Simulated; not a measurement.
A run for the program: R-BLYP/def2-TZVPP on CH5N (SMILES CN), a point of a torsion scan.

Input:
```yaml
crystal:
  periodic: [false, false, false]
  atoms:
    - {symbol: C, position_ang: [-0.57388524, 0.07096035, -0.02333489]}
    - {symbol: N, position_ang: [0.87961735, 0.00220642, -0.16951567]}
    - {symbol: H, position_ang: [-1.08900625, -0.61147530, -0.70121499]}
    - {symbol: H, position_ang: [-0.90054084, 1.08744858, -0.25812540]}
    - {symbol: H, position_ang: [-0.89452911, -0.15828267, 0.99373537]}
    - {symbol: H, position_ang: [1.14407020, -0.67049321, -0.87807985]}
    - {symbol: H, position_ang: [1.32093439, -0.27905517, 0.69690331]}
basis:
  gaussian:
    orbitals: def2-TZVPP
hamiltonian:
  xc: {name: BLYP}
scf: {lower_state_search: off}
```

Output:

```
WARN dft: RAYON_NUM_THREADS=1 ignored (pool sized by the plan → 1); use --threads N
Functional definition: BLYP
these checks for a lower state are left out or cut short: stability, starts, cluster_reference, orbital_swaps, neighbouring_geometries, increment
integrals: 0.03 GiB planned
630 factors; their error is unknown
mean field: 0.32 GiB planned
mean field evaluation 1: about -2596.8233 eV, gradient 7.3e1 eV
mean field evaluation 2: about -2567.7226 eV, gradient 1.3e2 eV
mean field evaluation 4: about -2607.9361 eV, gradient 1.0e1 eV
mean field evaluation 8: about -2608.1524 eV, gradient 1.7e-1 eV
mean field evaluation 16: about -2608.1356 eV, gradient 1.8e-5 eV
mean field -2608.13558288 eV, -95.8472148129 hartree, gradient 5.7e-6 eV, S^2 0.000000; 0 other end points of the search recorded, 0 dependent functions left out
reference -2608.13586198 eV, -95.8472250698 hartree; 9, 9 occupied and 123, 123 virtual orbitals, 630 factors
Total energy: -2608.13586198 eV, -95.8472250698 hartree
Checks for a lower state left out: stability, starts, cluster_reference, orbital_swaps, neighbouring_geometries, increment
```

Self-consistency was reached.

Cost: roughly 1.5 core-seconds.
